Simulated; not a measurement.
# Surface energy of the (110) face of bcc Nb at several levels of theory

No measured value is used here.

| level (code) | value (J/m²) |
|---|---|
| LDA | 2.40 |
| PBE | 2.09 |
| PBEsol | 2.32 |
| r²SCAN | [?] |

Question: Some entries are withheld; supply them.

Answer: 
- r²SCAN, value (J/m²): 2.23

Computed faces are unreconstructed. Each level is taken at its own relaxed cell. The program's density-functional and Hartree–Fock values are scalar-relativistic unless marked +SOC, with PAW data made under PBE.
